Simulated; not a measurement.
Basis-set extrapolation for C4H5N, SMILES `N#CC1CC1` (PBE0-D4/def2-TZVP geometry, frozen core). Multiplicity 1, RHF reference.

|  | def2-TZVPP | def2-QZVPP |
| --- | --- | --- |
| HF | -208.871430 | -208.880218 |
| MP2 correlation | -0.833834 | -0.886750 |
| CCSD(T) correlation | -0.898251 | -0.944923 |

Energies in hartree. Use E(X) = E(∞) + A·exp(−7.88·√X) for Hartree–Fock and E(X) = E(∞) + B·X^(−2.97) for correlation, with X = 3 and 4.

Problem. What is the CCSD(T) energy at the basis-set limit?

Solution. HF limit: -208.880218 + (-0.008788) × 0.13774 = -208.88143. Correlation limit: -0.944923 + (-0.046672) × 0.74074 = -0.97949. Total: -209.86092 hartree, 239.5 kJ/mol below CCSD(T)/def2-TZVPP.

Wall-clock time of a run on this molecule: PBE0-D4/def2-TZVP vibrational analysis, 76 s. It ran on 4 threads of Arm Neoverse V2. Shared host; development build.
